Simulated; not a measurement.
The input, for the program:

```yaml
crystal:
  periodic: [false, false, false]
  atoms:
    - {symbol: As, position_ang: [0.000000, 0.000000, 0.000000]}
    - {symbol: H, position_ang: [0.000000, 0.000000, 1.531400]}
basis:
  gaussian: {orbitals: def2-SVP, fitting: {mean_field: def2-universal-jkfit}}
total_charge: 1
magnetization: {spin_polarized: true, initial_magnetization: 3}
correlation: {method: ccsdt, electrons: outside_noble_gas}
output: {forces: true}
```

```sh
$ dft run in.yaml --threads 1 --pin off --events-out ev --progress --plain --max-ram 2393MiB
```

Output:

```
284 factors; integrals over basis functions are off by at most 4.0e-1 eV
mean field evaluation 1: about -60792.6307 eV, gradient 6.9e0 eV
mean field evaluation 2: about -60792.9093 eV, gradient 3.3e0 eV
mean field evaluation 4: about -60792.9902 eV, gradient 4.2e-1 eV
mean field evaluation 8: about -60792.6307 eV, gradient 6.9e0 eV
mean field -60792.99599229 eV, -2234.1013957439 hartree, gradient 1.2e-6 eV, S^2 3.757750; 0 other end points of the search recorded, 0 dependent functions left out
14 core orbitals not correlated: weight in the atoms' cores, before any rotation towards them, 1.000 or more for the frozen orbitals, at most 0.000 for the correlated occupied ones
reference -60792.99599229 eV, -2234.1013957439 hartree; 4, 1 occupied and 19, 22 virtual orbitals, 284 factors
second order -1.45646882 eV of doubles, -0.00000000 eV of singles
cycle   1  -1.77046100 eV  change   -3.1e-1 eV  update   5.0e-2
cycle   2  -1.95330036 eV  change   -1.8e-1 eV  update   2.4e-2
cycle   3  -1.97069925 eV  change   -1.7e-2 eV  update   7.9e-3
cycle   4  -1.97195128 eV  change   -1.3e-3 eV  update   2.6e-3
cycle   5  -1.97059857 eV  change    1.4e-3 eV  update   1.2e-3
cycle   6  -1.97123091 eV  change   -6.3e-4 eV  update   3.4e-4
cycle   7  -1.97132436 eV  change   -9.3e-5 eV  update   8.3e-5
cycle   8  -1.97126661 eV  change    5.8e-5 eV  update   2.4e-5
cycle   9  -1.97124361 eV  change    2.3e-5 eV  update   7.2e-6
cycle  10  -1.97124816 eV  change   -4.5e-6 eV  update   1.8e-6
cycle  11  -1.97124809 eV  change    7.0e-8 eV  update   4.8e-7
the calculation of the forces begins
Total energy: -60794.96724038 eV, -2234.1738377750 hartree
Atom 0 at     0.000000     0.000000     0.000000 Å, force     0.000000    -0.000000    -0.815679 eV/Å
Atom 1 at     0.000000     0.000000     1.531400 Å, force    -0.000000     0.000000     0.815679 eV/Å
Dipole moment:     0.000000    -0.000000     0.226355 e Å
```

Forces (eV/Å):
```
As   0.000  0.000 -0.816
H    0.000  0.000  0.816
```

Ran on 1 thread of Intel Xeon, shared host: 7.5 s wall, 0.11 GiB peak host memory.
